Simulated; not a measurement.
Program: an electronic-structure code. Geometries: PBE0-D4/def2-TZVP. ΔE: electronic, gas phase. CBS: MP2 limit from def2 TZ/QZ plus the TZ coupled-cluster correction, frozen cores. This one scheme is used for every species. DFT in def2-TZVPP. B3LYP here is the variant with VWN-RPA as its local correlation; programs differ in this. Each species was taken in one conformer, which may not be the lowest.

Reaction (hydrogenolysis of a C–O bond): `O/C=C(/F)Cl` + H₂ → `C=C(F)Cl` + H₂O

Q: Is it downhill or uphill in electronic energy at CCSD(T)/CBS, and by how much? (An estimate is asked.)

A: The calculation gave: Downhill: ΔE = -103.8 kJ/mol.

Q: What do these levels give: PBE-D4, B3LYP-D4, ωB97M-V, PBE-QIDH, BLYP, B3LYP, r2SCANh, LC-ωPBE, RPA@PBE/def2-TZVPP, SCS-MP2/def2-TZVPP, HF/CBS(def2), MP2/CBS(def2)? (Best estimate.)

A: the program gave: PBE-D4 -84.2, B3LYP-D4 -92.4, ωB97M-V -96.0, PBE-QIDH -100.0, BLYP -92.1, B3LYP -97.1, r2SCANh -92.7, LC-ωPBE -96.8, RPA@PBE/def2-TZVPP -97.2, SCS-MP2/def2-TZVPP -103.6, HF/CBS(def2) -114.4, MP2/CBS(def2) -105.5 kJ/mol.

Largest T1 diagnostic among the species: 0.012.

In def2-TZVPP, CCSD(T) changes the Hartree–Fock value by +12.5 kJ/mol (the triples alone add +4.8 kJ/mol) and MP2 changes it by +10.8 kJ/mol. From PBE to PBE0 (25 % exact exchange), in def2-TZVPP and without D4, ΔE moves by −7.8 kJ/mol. At CCSD(T), def2-SVP lies +18.1 kJ/mol from the extrapolated value and def2-TZVPP +2.2 kJ/mol.

Wall times of runs on species here (2 to 7 atoms): PBE-D4/def2-TZVPP single point (4 runs), 0.1 to 2.9 s each; B3LYP-D4/def2-TZVPP single point (4 runs), 0.1 to 5.5 s each; wB97M-V/def2-TZVPP single point (4 runs), 0.15 to 13 s each; PBE0-D4/def2-TZVP vibrational analysis (4 runs), 0.15 s to 2.1 min each. They ran on 2 threads of Arm Neoverse V1 (where recorded). Some hosts were shared with other jobs. The program was a development build.
